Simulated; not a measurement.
in.yaml

```yaml
crystal:
  periodic: [false, false, false]
  atoms:
    - {symbol: B, position_ang: [0.000000, 0.000000, 0.000000]}
    - {symbol: As, position_ang: [0.000000, 0.000000, 1.967500]}
basis:
  gaussian: {orbitals: STO-3G}
total_charge: 1
magnetization: {spin_polarized: false, initial_magnetization: 3}
correlation: {active_space: {window: {electrons: 5, orbitals: 5}, places: [1, 2]}}
```

```sh
$ dft run in.yaml --threads 1 --pin off --events-out ev --progress --plain --max-ram 2393MiB
```

Problem. How does this run end?

Solution. Refused. The input was made wrong on purpose (two definitions of the active space), so the run isn't a sound calculation of what was asked.
```
Error: invalid value for `correlation.active_space`: name one of window, places and ras
```

Time and hardware: the calculation behind this (2 atoms in its input) lasted 0.03 s of wall time on one thread of Arm Neoverse V1. The host was shared, so the time is rough. The program was a development build.
